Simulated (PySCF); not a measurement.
# NOF (nitrosyl fluoride) at CISD/STO-3G

What is the energy change on altering one bond length of NOF (nitrosyl fluoride) at CISD/STO-3G? 

The results are computed with PySCF 2.14.0.

23 further runs of the same task are left out: 8 that didn't finish, 15 set aside as unsound or not needed.

### 1 The molecule

The species is NOF (3 atoms), meant as a singlet with charge 0. SMILES: `O=NF`. Geometry: relaxed at GFN2-xTB.

Bond lengths: O1–N2 1.139 Å, N2–F3 1.492 Å. Angles: O1–N2–F3 111.3°.

### 2 A single-point energy at CISD/STO-3G

calc.py reads:

```python
from pyscf import gto, scf, ci

system = gto.M(
    atom=[
    ('O', (0.881240, 0.243070, 0.511850)),
    ('N', (0.147270, -0.481640, 0.029090)),
    ('F', (-1.028520, 0.238580, -0.540950)),
],
    max_memory=1860,
    verbose=3,
    basis='sto-3g',
)

hf = scf.RHF(system)
hf.conv_tol = 1e-10
hf.kernel()
if not hf.converged:
    hf = hf.newton().run(hf.mo_coeff, hf.mo_occ)

cisd = ci.CISD(hf, frozen=3)
cisd.kernel()
e_final = cisd.e_tot
print('E(%s) = %.9f' % ('CISD', e_final))
```

On the command line:

```sh
$ OMP_NUM_THREADS=1 python calc.py
```

The log of the run:

```text
converged SCF energy = -225.502021992092
E(RCISD) = -225.6697326023868  E_corr = -0.1677106102950261
E(CISD) = -225.669732602
```

Run time: 0.36 s. Hardware: 1 thread of AMD EPYC 9R45 (Zen 5), shared host; peak memory 0.1 GiB.

### 3 The distorted shape at the same level

input.py reads:

```python
from pyscf import gto, scf, ci

mol = gto.M(
    atom='''
O        1.468399       0.822822       0.898047
N        0.147270      -0.481640       0.029090
F       -1.028520       0.238580      -0.540950
''',
    max_memory=1860,
    spin=0,
    verbose=3,
    basis='sto-3g',
)

myscf = scf.RHF(mol)
myscf.conv_tol = 1e-10
myscf.kernel()
if not myscf.converged:
    myscf = myscf.newton().run(myscf.mo_coeff, myscf.mo_occ)

cisd = ci.CISD(myscf, frozen=3)
cisd.kernel()
energy = cisd.e_tot
print('E = %.10f Eh' % energy)
```

On the command line:

```sh
$ OMP_NUM_THREADS=1 python input.py
```

The log of the run:

```text
converged SCF energy = -225.113906403211
E(RCISD) = -225.4841861288224  E_corr = -0.3702797256109802
E = -225.4841861288 Eh
```

Wall time 0.38 s (1 thread of AMD EPYC 9R45 (Zen 5), shared host); peak memory 0.1 GiB.

### 4 Outcome

Level: CISD/STO-3G, 3 core orbitals frozen.

| quantity | value |
| --- | --- |
| first shape: total energy | -225.66973 Eh |
| first shape: dipole moment (Hartree–Fock density) | 0.36 D |
| first shape: HOMO energy (Hartree–Fock orbitals) | -9.70 eV |
| first shape: LUMO energy (Hartree–Fock orbitals) | 5.61 eV |
| first shape: HOMO–LUMO gap (Hartree–Fock orbitals) | 15.30 eV |
| first shape: correlation energy (3 core orbitals frozen) | -167.7 mEh |
| distorted shape: total energy | -225.48419 Eh |
| distorted shape: dipole moment (Hartree–Fock density) | 0.24 D |
| distorted shape: HOMO energy (Hartree–Fock orbitals) | -6.80 eV |
| distorted shape: LUMO energy (Hartree–Fock orbitals) | 0.93 eV |
| distorted shape: HOMO–LUMO gap (Hartree–Fock orbitals) | 7.73 eV |
| distorted shape: correlation energy (3 core orbitals frozen) | -370.3 mEh |
| energy change with the O1–N2 bond stretched from 1.139 to 2.050 Å | 5.049 eV |

**Reading.** One bond (distorted shape) is far stretched, which a spin-restricted single reference describes badly; a broken-symmetry solution may lie lower. With the O1–N2 bond stretched from 1.139 to 2.050 Å the energy rises by 5.05 eV (487 kJ/mol). The first shape isn't relaxed at this level, so the change isn't measured from a minimum. A restricted reference can't describe the breaking bond well at this length. The minimal basis adds a large error of its own.
